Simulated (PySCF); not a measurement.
Several species in one continuum solvent.

Computed with PySCF at B3LYP/def2-SVPD, non-relativistic, each on one gas-phase PBE0-D3(BJ)/def2-SVP geometry that isn't relaxed in the solvent. The solvent is an IEF-PCM continuum (cavity from Bondi-type radii × 1.2). Only the electrostatic response of the medium enters.

**Question.** Order them by E(solvent) − E(gas) in methanol (ε = 32.61), most negative first (kJ/mol).
A. `[CH3:1][O:2]/[C:3]([CH3:4])=[CH:5]/[Cl:6]` with C1–O2–C3–C4 180°
B. `[Cl:1][C@@H:2]1[CH2:3][CH2:4][O:5][CH2:6]1` with Cl1–C2–C3–C4 -105°, C2–C3–C4–O5 -35°, C3–C4–O5–C6 44°, C4–O5–C6–C2 -35°
C. `[Cl:1][CH2:2][C@H:3]1[CH2:4][CH2:5][O:6]1` with Cl1–C2–C3–C4 71°
D. `[CH3:1][O:2]/[C:3]([CH3:4])=[CH:5]\[Cl:6]` with C1–O2–C3–C4 -178°
E. `[Cl:1][CH2:2][CH:3]1[CH2:4][O:5][CH2:6]1` with Cl1–C2–C3–C4 -166°

**Answer.** E (-22.9), C (-19.6), B (-18.6), A (-14.2), D (-12.4).

```tsv
SMILES	charge	ΔE (kJ/mol)	polarisation term (kJ/mol)	HOMO shift (eV)	dipole gas (D)	dipole solvent (D)	atoms	lowest singlet, gas (eV)	lowest singlet, solvent (eV)
ClCC1COC1	0	-22.9	-27.2	+0.11	1.70	2.33	13	6.43	6.58
ClC[C@H]1CCO1	0	-19.6	-22.3	+0.10	1.51	1.91	13	6.43	6.37
Cl[C@@H]1CCOC1	0	-18.6	-21.4	+0.09	1.32	1.75	13	6.71	6.70
CO/C(C)=C/Cl	0	-14.2	-16.2	-0.02	1.95	2.47	13	5.64	5.61
CO/C(C)=C\Cl	0	-12.4	-13.9	-0.02	1.10	1.41	13	5.60	5.56
```

The polarisation term is half the interaction of the solute with the induced surface charges. Singlets are vertical TDDFT energies (frozen core, non-equilibrium response), the lowest in each medium.

Cost: 10 timed runs behind this (TDDFT B3LYP/def2-SVPD; inputs of 13 atoms) needed 18 to 71 s of wall time each (median 26 s), on one thread of Arm Neoverse V1 or Intel Xeon Platinum 8488C (where recorded). Some hosts were shared with other jobs, which can slow a run.
